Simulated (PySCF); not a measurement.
Job for PySCF: R-B3LYP/6-31G* on SiH4 (SMILES [SiH4]).

```python
from pyscf import gto, scf, dft, mp
from pyscf.data.elements import chemcore

mol = gto.M(
    atom='''
    Si   -0.04871817    0.11757616    3.67885800
    H     0.65738185    1.29737057    3.13200254
    H    -0.08581372    0.20769549    5.15641374
    H     0.66490694   -1.11557693    3.27938529
    H    -1.43182642    0.08126914    3.15402732
    ''',
    basis='6-31g*',
    cart=True,
    charge=0, spin=0, verbose=3, max_memory=1800)
mf = dft.RKS(mol, xc='b3lyp')
mf.conv_tol = 1e-8
mf.max_cycle = 100
mf.kernel()
if not mf.converged:
    mf = mf.newton().run(mf.mo_coeff, mf.mo_occ)
```

It printed:

```
converged SCF energy = -291.883640052702
```

The run converged.

Cost: very roughly 3 core-seconds.
